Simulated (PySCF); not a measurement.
# Curvature of the energy in the electron number along the halogens, charge -1

Calculated with PySCF 2.14, in aug-cc-pV(T+d)Z, non-relativistic, aug-cc-pVTZ-PP with ECP10MDF, ECP, aug-cc-pVTZ-PP with ECP28MDF, ECP, aug-cc-pVTZ-PP with ECP60MDF, ECP: one orbital is emptied in steps, and each cell gives the departure of E from the straight line at half an electron, in eV (from a cubic fit). The exact functional gives zero.

```json
{"species": "Cl⁻", "orbital": "3p beta", "LDA": "-1.05", "PBE": "-1.01", "r2SCAN": "-0.91", "PBE0": "-0.67", "BHandHLYP": "-0.35", "LC-wPBE": "0.03"}
{"species": "Br⁻", "orbital": "4p beta", "LDA": "-0.96", "PBE": "-0.92", "r2SCAN": "-0.84", "PBE0": "-0.62", "BHandHLYP": "-0.34", "LC-wPBE": "0.05"}
{"species": "I⁻", "orbital": "5p beta", "LDA": "-0.86", "PBE": "-0.82", "r2SCAN": "-0.75", "PBE0": "-0.56", "BHandHLYP": "-0.32", "LC-wPBE": "0.07"}
{"species": "At⁻", "orbital": "6p beta", "LDA": "-0.82", "PBE": "-0.78", "r2SCAN": "-0.71", "PBE0": "-0.54", "BHandHLYP": "-0.31", "LC-wPBE": "0.08"}
```

Question: How does the mean departure depend on the functional?

Answer: LDA -0.92 eV; PBE -0.88 eV; r2SCAN -0.80 eV; PBE0 -0.59 eV; BHandHLYP -0.33 eV; LC-wPBE 0.06 eV. Semilocal functionals are convex (delocalisation error), and exact exchange removes curvature roughly in proportion to its share, so among the functionals the range-separated hybrids usually come closest to zero.

At the full anion the orbital energy is positive in some cells, where the basis helps to hold the electron.

No spin-orbit coupling is included.

Run times: 23 timed runs behind this took 0.98 to 15 s of wall time each (median 4 s), on one thread of various Arm Neoverse and Intel Xeon processors. The hosts were shared with other jobs.
